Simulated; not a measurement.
# Which is lower?

The two ends of one reaction step of C₂H₅ClF (charge -1), singlet (PBE0-D4/def2-TZVPD).

A:

Cl1  (3.010, -0.379, -2.059)
C2  (0.394, -0.039, -0.304)
C3  (-0.013, -0.270, 0.944)
H4  (-1.690, 0.515, 0.113)
F5  (-2.581, 0.828, 0.030)
H6  (0.326, -0.782, -1.089)
H7  (0.868, 0.887, -0.605)
H8  (-0.432, -1.227, 1.239)
H9  (0.118, 0.467, 1.731)
(Å)

B:

| atom | x (Å) | y (Å) | z (Å) |
| --- | --- | --- | --- |
| Cl1 | 2.2897 | -0.5111 | -0.7982 |
| C2 | 0.5280 | 0.0177 | -0.6527 |
| C3 | -0.0666 | -0.1800 | 0.6970 |
| H4 | -1.1389 | 0.1985 | 0.5897 |
| F5 | -2.5638 | 0.8063 | 0.0848 |
| H6 | 0.0105 | -0.5586 | -1.4166 |
| H7 | 0.5365 | 1.0649 | -0.9471 |
| H8 | -0.0621 | -1.2351 | 0.9854 |
| H9 | 0.4669 | 0.3974 | 1.4576 |

Computed with an electronic-structure code (basis: def2-TZVPPD); correlated methods freeze the cores. B3LYP uses VWN-RPA correlation.

Question: Which structure is lower at CCSD(T), and by how much? (Judge from chemistry; the value comes from the calculation.)

Answer: By the calculation: A, by 56.8 kJ/mol (electronic energy, against the other). By their contacts, A is a complex of C₂H₄ ([CH2][CH2]) + Cl + HF, total charge -1 and B is a complex of C₂H₅Cl ([CH3][CH2][Cl]) + F, total charge -1.

All methods give the same order:

```tsv
method	E(B) − E(A) (kJ/mol)
SPW92	14.3
PBE-D4	33.9
BLYP-D4	49.8
r2SCAN-D4	44.6
B97M-V	53.7
PBE0-D4	41.8
B3LYP-D4	54.2
r2SCAN0-D4	49.9
BHLYP-D4	62.3
CAM-B3LYP-D4	48.6
wB97X-V	41.3
wB97M-V	53.8
B2PLYP	54.1
PBE-QIDH	45.0
RPA on PBE	47.0
HF	99.5
MP2	48.9
CCSD	61.8
CCSD(T)	56.8
```

The T1 diagnostic stays at or below 0.014.

Labels in which every atom is bracketed show which atoms are joined, not bond orders.

For scale, one of the runs: CCSD(T)/def2-TZVPPD, 250 basis functions, launched by `dft run in.yaml --threads 4 --pin off --events-out ev --progress --plain --max-ram 9574MiB`. Time: 92 s of wall clock on 4 CPU threads of a Oxide Virtual Turin-like; the host was shared. Peak host memory: 5.4 GiB.
